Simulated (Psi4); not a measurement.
**C3H5NO (SMILES COCC#N) at SVWN5/def2-SVP**

Aim: the energy change on altering one bond length of C3H5NO at SVWN5/def2-SVP, from 2 runs. 

The results are computed with Psi4 1.11.

1 further run of the same task is left out (set aside as unsound or not needed).

**1. Starting point**

The species is C3H5NO (10 atoms), meant as a singlet with charge 0. As SMILES, `COCC#N`. The coordinates come from a PBE0-D4/def2-TZVP relaxation. This is one conformer, not always the lowest.

Bond lengths: C1–O2 1.410 Å, O2–C3 1.392 Å, C3–C4 1.471 Å, C4–N5 1.149 Å, C1–H6 1.089 Å, C1–H7 1.096 Å, C1–H8 1.098 Å, C3–H9 1.092 Å, C3–H10 1.100 Å. Some angles: C1–O2–C3 113.3°, O2–C3–C4 113.0°, C3–C4–N5 179.1°, O2–C1–H6 106.8°, O2–C1–H7 111.5°, O2–C1–H8 111.1°, O2–C3–H9 107.5°, O2–C3–H10 111.9°, C4–C3–H9 108.5°, C4–C3–H10 107.8°.

**2. Energy and forces at SVWN5/def2-SVP**

The input, input.inp:

```
memory 2.2 GB

molecule mol {
  0 1
  C     -2.53431171     0.37626337     0.28742734
  O     -0.89433179    -0.57200120    -1.58736994
  C      1.50671643    -1.14199929    -0.67616290
  C      2.91142545     1.10505515     0.16193063
  N      3.98119941     2.87278055     0.82979764
  H     -4.35494944     0.68948547    -0.61784596
  H     -1.84286092     2.16761035     1.06427486
  H     -2.76582205    -0.98617248     1.83437605
  H      2.55712070    -2.03404451    -2.21230237
  H      1.43587060    -2.47697742     0.91589356
  units bohr
  symmetry c1
}

set basis def2-SVP
set puream true
set e_convergence 1e-09
set d_convergence 1e-08
set scf_type pk
set dft_radial_points 99
set dft_spherical_points 590

e_tot, wfn = gradient('scf', dft_functional={"name": "SVWN5", "x_functionals": {"LDA_X": {}}, "c_functionals": {"LDA_C_VWN": {}}}, return_wfn=True)
oeprop(wfn, 'QUADRUPOLE', 'WIBERG_LOWDIN_INDICES', 'LOWDIN_CHARGES', title='SCF')
print_variables()
```

The run is started by

```bash
$ psi4 input.inp input.out -n 1
```

input.out:

```text
[...]
  Running in c1 symmetry.
[...]
  Nuclear repulsion =  160.882146590897634
[...]
  Multiplicity = 1
[...]
  Nalpha       = 19
  Nbeta        = 19
[...]
    Number of basis functions: 95
[...]
   @RKS iter   1:  -244.62793030463087   -1.19367e-01   8.81193e-03 ADIIS/DIIS
[...]
   @RKS iter  13:  -245.00229258903238   -2.70006e-12   2.19705e-09 DIIS
[...]
    Orbital Energies [Eh]
    ---------------------
    Doubly Occupied:
       1A    -18.639105     2A    -13.868401     3A     -9.882906
       4A     -9.839713     5A     -9.832192     6A     -0.970584
       7A     -0.819526     8A     -0.699969     9A     -0.613266
      10A     -0.496768    11A     -0.473191    12A     -0.467051
      13A     -0.395779    14A     -0.374068    15A     -0.325409
      16A     -0.314104    17A     -0.311378    18A     -0.291178
      19A     -0.245091
[...]
  @RKS Final Energy:  -245.00229258903238
   => Energetics <=
    Nuclear Repulsion Energy =            160.8821465908976336
    One-Electron Energy =                -652.5765176987813447
    Two-Electron Energy =                 278.1118992724861982
    DFT Exchange-Correlation Energy =     -31.4198207536348484
    Empirical Dispersion Energy =           0.0000000000000000
    VV10 Nonlocal Energy =                  0.0000000000000000
    Total Energy =                       -245.0022925890323791
[...]
  -Total Gradient:
     Atom            X                  Y                   Z
    ------   -----------------  -----------------  -----------------
       1       -0.015307949986     0.009043964348     0.016692478408
       2       -0.000520514182    -0.001079372734    -0.006419286125
       3        0.012801083472    -0.020819322333     0.001886447429
       4        0.019312807528     0.035940986042     0.012638635142
       5       -0.018119531847    -0.032276519364    -0.011898152344
       6        0.011718620691    -0.002383827724     0.004780327155
       7       -0.004239905209    -0.011645942395    -0.005900818510
       8        0.001845700545     0.007902373664    -0.010398841439
       9       -0.007154086594     0.006115832649     0.009343687413
      10       -0.000333640348     0.009201715303    -0.010724987479
[...]
 Multipole Moments:
 ------------------------------------------------------------------------------------
     Multipole            Electronic (a.u.)      Nuclear  (a.u.)        Total (a.u.)
 ------------------------------------------------------------------------------------
 L = 1.  Multiply by 2.5417464519 to convert [e a0] to [Debye]
 Dipole X            :          3.8604834           -4.5366544           -0.6761711
 Dipole Y            :          1.4888985           -2.4505091           -0.9616106
 Dipole Z            :         -0.9407295            1.0244646            0.0837351
 Magnitude           :                                                    1.1785219
 L = 2.  Multiply by 1.3450342976 to convert [e a0^2] to [Debye ang]
 Quadrupole XX       :       -263.0458727          240.2681905          -22.7776823
 Quadrupole XY       :        -68.0189735           64.0497379           -3.9692357
[...]
```

Wall time 19 s (1 thread of Intel Xeon at 2.60GHz (Ice Lake), shared host); peak memory 0.71 GiB.

**3. The distorted shape: a single-point energy at SVWN5/def2-SVP**

The input, input.in:

```
memory 2200 mb

molecule geom {
  0 1
  C
  O 1 R2
  C 2 R3 1 A3
  C 3 R4 2 A4 1 D4
  N 4 R5 2 A5 3 D5
  H 1 R6 2 A6 3 D6
  H 1 R7 6 A7 2 D7
  H 1 R8 6 A8 7 D8
  H 3 R9 2 A9 1 D9
  H 3 R10 9 A10 2 D10

  R2 = 1.410394
  R3 = 1.392071
  A3 = 113.26936
  R4 = 1.470776
  A4 = 112.98986
  D4 = -66.06728
  R5 = 1.149097
  A5 = 146.86588
  D5 = -178.98084
  R6 = 1.088659
  A6 = 106.80893
  D6 = -178.07636
  R7 = 1.096115
  A7 = 109.19488
  D7 = 120.67198
  R8 = 1.097692
  A8 = 109.23173
  D8 = 119.11573
  R9 = 1.2559
  A9 = 107.48139
  D9 = 174.31055
  R10 = 1.100107
  A10 = 108.04816
  D10 = 120.94769
  symmetry c1
}

set globals {
  basis                def2-SVP
  puream               true
  e_convergence        1e-09
  d_convergence        1e-08
  scf_type             pk
  dft_radial_points    99
  dft_spherical_points 590
}

e_tot, wfn = energy('scf', dft_functional={"name": "SVWN5", "x_functionals": {"LDA_X": {}}, "c_functionals": {"LDA_C_VWN": {}}}, return_wfn=True)
```

The run is started by

```bash
$ psi4 input.in input.out -n 1
```

input.out:

```text
[...]
  Running in c1 symmetry.
[...]
  Nuclear repulsion =  160.177084381671904
[...]
  Multiplicity = 1
[...]
  Nalpha       = 19
  Nbeta        = 19
[...]
    Number of basis functions: 95
[...]
   @RKS iter   1:  -244.61171004376635   -1.46382e-01   8.85745e-03 ADIIS/DIIS
[...]
   @RKS iter  13:  -244.99348163413791   -5.79803e-12   2.60644e-09 DIIS
[...]
    Orbital Energies [Eh]
    ---------------------
    Doubly Occupied:
       1A    -18.640310     2A    -13.868429     3A     -9.894799
       4A     -9.840773     5A     -9.832571     6A     -0.971177
       7A     -0.819562     8A     -0.693616     9A     -0.612837
      10A     -0.494458    11A     -0.473081    12A     -0.455289
      13A     -0.395628    14A     -0.368094    15A     -0.325402
      16A     -0.313493    17A     -0.311201    18A     -0.288734
      19A     -0.245727
[...]
  @RKS Final Energy:  -244.99348163413791
   => Energetics <=
    Nuclear Repulsion Energy =            160.1770843816719037
    One-Electron Energy =                -651.2122808474698559
    Two-Electron Energy =                 277.4109918464321822
    DFT Exchange-Correlation Energy =     -31.3692770147721198
    Empirical Dispersion Energy =           0.0000000000000000
    VV10 Nonlocal Energy =                  0.0000000000000000
    Total Energy =                       -244.9934816341379076
[...]
 Multipole Moments:
 ------------------------------------------------------------------------------------
     Multipole            Electronic (a.u.)      Nuclear  (a.u.)        Total (a.u.)
 ------------------------------------------------------------------------------------
 L = 1.  Multiply by 2.5417464519 to convert [e a0] to [Debye]
 Dipole X            :         -2.7583381            3.8693713            1.1110331
 Dipole Y            :         -2.0541558            2.4218292            0.3676734
 Dipole Z            :          2.3561578           -2.4988976           -0.1427398
 Magnitude           :                                                    1.1789627
[...]
```

Wall time 14 s (1 thread of Intel Xeon at 2.60GHz (Ice Lake), shared host); peak memory 0.71 GiB.

**4. Outcome**

At SVWN5/def2-SVP:

| quantity | value |
| --- | --- |
| first shape: total energy | -245.00229 Eh |
| first shape: dipole moment | 3.00 D |
| first shape: HOMO energy | -6.67 eV |
| first shape: LUMO energy | -1.02 eV |
| first shape: HOMO–LUMO gap | 5.65 eV |
| first shape: largest force on an atom | 2.196 eV/Å |
| distorted shape: total energy | -244.99348 Eh |
| distorted shape: dipole moment | 3.00 D |
| distorted shape: HOMO energy | -6.69 eV |
| distorted shape: LUMO energy | -1.09 eV |
| distorted shape: HOMO–LUMO gap | 5.59 eV |
| energy change with the C3–H9 bond stretched from 1.092 to 1.256 Å | 0.240 eV |

What this shows: With the C3–H9 bond stretched from 1.092 to 1.256 Å the energy rises by 0.24 eV (23.1 kJ/mol). The first shape isn't relaxed at this level, so the change isn't measured from a minimum. The largest force (first shape) is 2.20 eV/Å: the shape isn't a stationary point for this species at this level.
